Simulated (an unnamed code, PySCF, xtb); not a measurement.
Bonds broken one at a time in the series C F-H. Gas-phase values, no solvent. Strings in code marks are SMILES.

Quantity: homolytic bond dissociation enthalpy at 298 K (no spin–orbit term), in kcal/mol. Enthalpy corrections at 298 K come from GFN2-xTB frequencies (xtb).

Level 1: PBE-D3(BJ)/def2-TZVP // B3LYP-D3(BJ)/def2-TZVP (PySCF)
Level 2: B3LYP/3-21G // B3LYP-D3(BJ)/def2-TZVP (PySCF)
Level 3: HF/3-21G // B3LYP-D3(BJ)/def2-TZVP (PySCF)
Level 4: HF/cc-pVTZ // B3LYP-D3(BJ)/def2-TZVP (unnamed code)

| species | level 1 | level 2 | level 3 | level 4 |
|---|---|---|---|---|
| F–C bond of `FCF`, giving `[CH2]F` and `[F]` | 123.1 | 110.2 | [?] | 77.2 |
| F–C bond of `FC(F)(F)F`, giving `F[C](F)F` and `[F]` | 130.8 | 127.1 | [?] | 89.0 |
| C–F bond of `CF`, giving `[CH3]` and `[F]` | [?] | 102.0 | 55.1 | 65.9 |
| F–C bond of `FC(F)F`, giving `F[CH]F` and `[F]` | 129.2 | 120.1 | 78.2 | [?] |

**Question.** Some entries are withheld; supply them.

**Answer.** 
- F–C bond of `FCF`, giving `[CH2]F` and `[F]`, level 3: 67.0
- F–C bond of `FC(F)(F)F`, giving `F[C](F)F` and `[F]`, level 3: 85.2
- C–F bond of `CF`, giving `[CH3]` and `[F]`, level 1: 115.3
- F–C bond of `FC(F)F`, giving `F[CH]F` and `[F]`, level 4: 85.5
